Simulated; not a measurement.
## C4H9NO, SMILES CC(=O)CCN: a ranking of conformers

Run with the DFT code, driven from Python.

`conformers_c4h9no.py`:
```python
"""Rank force-field conformers of C4H9NO by single points."""

import dft as az
from rdkit import Chem
from rdkit.Chem import AllChem


def main() -> None:
    rd = Chem.AddHs(Chem.MolFromSmiles("CC(=O)CCN"))
    ids = list(AllChem.EmbedMultipleConfs(rd, numConfs=20, randomSeed=326, pruneRmsThresh=0.4))
    field = [energy for _, energy in AllChem.MMFFOptimizeMoleculeConfs(rd)]
    distinct = {round(e, 2): i for i, e in zip(ids, field)}
    chosen = sorted(distinct.items())[:5]
    found = []
    for force_field, index in chosen:
        molecule = az.Crystal.molecule()
        for atom, xyz in zip(rd.GetAtoms(), rd.GetConformer(index).GetPositions()):
            molecule = molecule.atom(atom.GetSymbol(), xyz.round(5).tolist())
        calc = (
            molecule.calculation()
            .basis(gaussian="def2-SVP")
            .functional("pbe0")
        )
        found.append(calc.run(threads=1).report["free_energy_ev"])
    print("conformer   MMFF (kcal/mol)   this level (eV)")
    for (force_field, index), e in zip(chosen, found):
        print(f"{index:9d} {force_field - chosen[0][0]:17.2f} {(e - min(found)):17.3f}")


if __name__ == "__main__":
    main()
```

```console
$ python conformers_c4h9no.py
conformer   MMFF (kcal/mol)   this level (eV)
        1              0.00             0.077
        6              2.73             0.000
        3              2.75             0.141
        4              2.81             0.167
        2              5.05             0.018
```

The conformers keep their force-field geometries. Finished in 23 s on 1 thread of Arm Neoverse V1, with other jobs on the host, peak memory 0.37 GiB.
